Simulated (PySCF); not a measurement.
Level of theory: PBE-D3(BJ)/def2-TZVP // B3LYP-D3(BJ)/def2-TZVP (PySCF). Isolated molecules, 0 K electronic values unless said otherwise. 

Reference species (SMILES): `FC(F)F` (neutral, multiplicity 1).

```json
{
 "dipole_moment": "1.47 D"
}
```

Changed species: `BC(F)(F)F` (whole molecule; the reference has whole molecule).

Problem. Give the shifts of the dipole moment.

Solution. the dipole moment goes up by 0.20 D, to 1.67 D.
